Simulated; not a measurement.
**hcp Os: work function of the (11-20) face by level of theory**

No measured value is used here.

```tsv
level (code)	value (eV)
LDA	5.09
PBE	4.80
r²SCAN	4.83
HSE06	4.82
```

Density-functional levels without +SOC have no spin–orbit coupling. Computed faces are unreconstructed. HSE06: exact exchange on metals is sensitive to the k mesh and can open a false gap. HSE06: the run warned that the count of filled bands differs between k points. Values are at the level's own relaxed cell; HSE06 at the r²SCAN cell. The HSE06 slab is thinner (16 atoms, against 20 at the other levels), so differences of a few hundredths of an eV from HSE06 can't be put down to the functional alone. The program's density-functional and Hartree–Fock values are scalar-relativistic unless marked +SOC, with PAW data made under PBE.

The program is a quantum-chemistry and plane-wave code.
